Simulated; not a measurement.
Input for the program: R-B3LYP/def2-TZVPPD on H2S (SMILES S). Files ending in .json are basis or fitting sets from the Basis Set Exchange.

Input:
```yaml
crystal:
  periodic: [false, false, false]
  atoms:
    - {symbol: S, position_ang: [0.43578294, -0.71388923, 2.49962023]}
    - {symbol: H, position_ang: [-0.14233168, 0.09073448, 3.40722642]}
    - {symbol: H, position_ang: [-0.68307724, -1.43966960, 2.33598300]}
basis:
  gaussian:
    orbitals: def2-TZVPPD.json
hamiltonian:
  xc: {name: B3LYP}
scf: {lower_state_search: off}
```

Output:

```
WARN dft: RAYON_NUM_THREADS=2 ignored (pool sized by the plan → 2); use --threads N
Functional definition: B3LYP
these checks for a lower state are left out or cut short: stability, starts, cluster_reference, orbital_swaps, neighbouring_geometries, increment
integrals: 0.01 GiB planned
462 factors; their error is unknown
mean field: 0.18 GiB planned
mean field evaluation 1: about -10868.4329 eV, gradient 1.4e1 eV
mean field evaluation 2: about -10868.5305 eV, gradient 1.4e1 eV
mean field evaluation 4: about -10868.9701 eV, gradient 4.5e-1 eV
mean field evaluation 8: about -10868.9894 eV, gradient 1.9e-3 eV
mean field -10868.98941123 eV, -399.4279935971 hartree, gradient 9.9e-7 eV, S^2 0.000000; 0 other end points of the search recorded, 0 dependent functions left out
reference -10868.98962614 eV, -399.4280014949 hartree; 9, 9 occupied and 76, 76 virtual orbitals, 462 factors
Total energy: -10868.98962614 eV, -399.4280014949 hartree
Checks for a lower state left out: stability, starts, cluster_reference, orbital_swaps, neighbouring_geometries, increment
```

Self-consistency was reached.

Cost: very roughly 0.5 core-seconds.
